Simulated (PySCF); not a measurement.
## Structure elucidation problem

Molecular formula: C4H6O. Simulated spectra:

1H NMR (600 MHz, computed): δ 9.46 (s, 1H), 6.49 (quint, J = 2.0 Hz, 1H), 6.02 (quint, J = 1.7 Hz, 1H), 1.88 (t, J = 1.9 Hz, 3H).

13C{1H} NMR (computed): δ 196.7 (CH), 155.0 (C), 141.5 (CH2), 17.4 (CH3).

PySCF 2.14.0 with density-fitted response routines calculation with J: B3LYP/pcJ-1 (without the spin–dipole term), GIAO PBE0/pcSseg-1 shieldings and PBE0-D3(BJ)/def2-SVP structure; no solvent model, equivalent nuclei averaged, relativity neglected, a single conformation.

Referencing at the same level of theory: 1H and 13C vs TMS.

Q: Which candidate is it?
A. C1=CCOC1
B. O=CC1CC1
C. C#CCCO
D. COC1C=C1
E. C=C(C)C=O
F. O=C1CCC1

A: E. 

Rings plus π bonds: 2 (no ring in the answer). 4 carbon signals for 4 carbons: no two carbons are equivalent. Carbon types of the structure: 1 × C, 1 × CH, 1 × CH2, 1 × CH3, which accounts for all hydrogens. δC 196.7: aldehyde carbonyl carbon; low-lying n→π* states of the double bond to the heteroatom give a large paramagnetic term (-259 ppm). δC 155.0: α carbon of a C=C–C=O unit; an sp2 carbon of a C=C bond. δC 141.5: β carbon of a C=C–C=O unit; conjugation with the carbonyl draws π density from the β position. δH 9.46: hydrogen on an aldehyde carbonyl carbon; the C=O anisotropy and electron withdrawal place aldehyde protons far downfield. δH 1.88: hydrogen on an allylic methyl carbon; allylic position.

The others: C#CCCO would give 3 signals for carbon-bound and other non-exchanging H, not 4; O=CC1CC1 would give 3 carbon signals, not 4; O=C1CCC1 would give 3 carbon signals, not 4; COC1C=C1 would give 3 carbon signals, not 4; C1=CCOC1 would give 2 carbon signals, not 4.

Multiplet labels drop couplings under 1 Hz and merge nearly equal ones. Shifts are as computed. Against solution values, carbons near 30 ppm lie about +2 ppm off and those near 130 ppm about +5 ppm. Of 1211 compounds with measured shifts, 218 miss one by over three times the rms of a fit or turn the order of signals round; such compounds aren't used in these exercises.

Wall-clock times with 11 atoms in the input: PBE0/pcSseg-1 NMR shielding (6 runs), 5.9 to 14 s each; B3LYP/pcJ-1 indirect spin-spin coupling, 17 s. They ran on one thread of Arm Neoverse V2 or Intel Xeon Platinum 8488C (where recorded). Each time covers all that its run computed. Some hosts were shared with other jobs.
